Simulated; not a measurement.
## F–SiH–Ge⁺, doublet in cc-pVDZ: errors against UCCSDT(Q)

Geometry: that of the F–SiH–Ge, singlet, kept fixed.

```yaml
atoms:
  - { symbol: F, position_ang: [0.0000, -0.5705, -2.3661] }
  - { symbol: Ge, position_ang: [0.0000, -0.0534, 1.0813] }
  - { symbol: Si, position_ang: [0.0000, 0.4582, -1.1351] }
  - { symbol: H, position_ang: [0.0000, 1.8363, -1.7022] }
```

Basis cc-pVDZ. Correlated methods freeze the noble-gas cores and the filled d shells of p-block atoms, which leaves 15 electrons in 44 orbitals. R marks a restricted (for open shells ROHF) determinant, U an unrestricted one. Active spaces: frontier = (9e, 9o) about the gap. No spin–orbit coupling is included, and no scalar relativity.

Full CI isn't at hand for all of this; UCCSDT(Q) serves as the reference, and is uncertain by about the last step of the cluster series. The frozen core follows each run's orbitals, which can shift R against U totals by a few meV for light atoms and by up to 0.1 eV past Ca.

The UHF ⟨S²⟩ is 0.792, the T1 diagnostic (RCCSD) is 0.0191 and the largest doubles amplitude (RCCSD) is 0.070. The T1 diagnostic (UCCSD) is 0.0262.

```json
{"level": "UHF", "E − E(RHF) (eV)": "-0.0645"}
{"level": "UMP2", "E − E(RHF) (eV)": "-8.6108"}
{"level": "UCCSD", "E − E(RHF) (eV)": "-9.4504"}
{"level": "UCCSD(T)", "E − E(RHF) (eV)": "-9.6799"}
```

Estimate how far UCCSDT(Q) in cc-pVDZ lies from UCCSD(T). The table doesn't fix it; the size of (T) and the diagnostics are the guide.

UCCSDT(Q) in cc-pVDZ lies 5.4 kJ/mol below UCCSD(T), which is 24 % of the (T) step (-22.1 kJ/mol). The diagnostics are small and the rest is a small part of (T), but (T) is large here. The miss exceeds 1 kcal/mol.

The other levels:

```tsv
level	E − E(UCCSDT(Q)) (kJ/mol)	share of correlation (%)	wall time
UCCSDT	2.1	99.78	–
```

The correlation energy at UCCSDT(Q), counted from RHF, is -9.736 eV. That run took 2.2 min on 1 thread of Arm Neoverse V1, shared host.

Run but not shown, since their state or frozen core can't be matched to the reference's or they repeat it: RHF, RMP2, CISD, RCCSD, RCCSD(T), BCCD(T), RCCSDT, RCCSDT(Q), CASSCF (frontier space), MRCISD (frontier space), MRCISD+Q (frontier space).

Times hold each run's SCF and search for its determinant on a shared host, so for small cases they say little of a method's own cost; they ran on 1 thread of Arm Neoverse V1.
